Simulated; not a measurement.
Species: Ni, charge 0, triplet.

Total energies in hartree. Open shells are spin-unrestricted; no spin-orbit coupling. The -DK rows use spin-free X2C, correlate 3s3p of the metal (1s2s2p frozen) and give its partners the cc-pVXZ-DK valence sets. Open-shell metal atoms are single determinants of the lowest configuration found, not pure terms.

```csv
species,HF/cc-pwCVTZ-DK,CCSD(T)/cc-pwCVTZ-DK,HF/cc-pwCVQZ-DK,CCSD(T)/cc-pwCVQZ-DK,CCSDT(Q)/cc-pwCVTZ-DK
1: Ni (triplet),-1519.10679,-1519.88090,-1519.11063,-1519.93650,-1519.88041
2: Ni+ (doublet),-1518.80419,-1519.59937,-1518.80822,-1519.65653,-1519.59816
```

Q: Work out the first ionisation energy (Ni+ (doublet) against Ni (triplet)) in eV: take Hartree-Fock from cc-pwCVQZ-DK, extrapolate the CCSD(T) correlation energy as X^-3 (X = 3, 4), and add CCSDT(Q) - CCSD(T) in cc-pwCVTZ-DK. 1 hartree = 27.211 eV.

A: 
Species 1: correlation (64·(-0.82587) - 27·(-0.77411))/37 = -0.86364; step +0.00049; E1 = -1519.11063 + (-0.86364) + (+0.00049) = -1519.97378
Species 2: correlation (64·(-0.84831) - 27·(-0.79518))/37 = -0.88708; step +0.00121; E2 = -1518.80822 + (-0.88708) + (+0.00121) = -1519.69409
-1·E1 +1·E2 = 0.27969 hartree = 7.61 eV. Measured: 7.64 eV (NIST values in pymatgen's periodic table), between the lowest fine-structure levels. The composite differs from it by -0.03 eV; spin-orbit terms and the partners' cores are not in it.
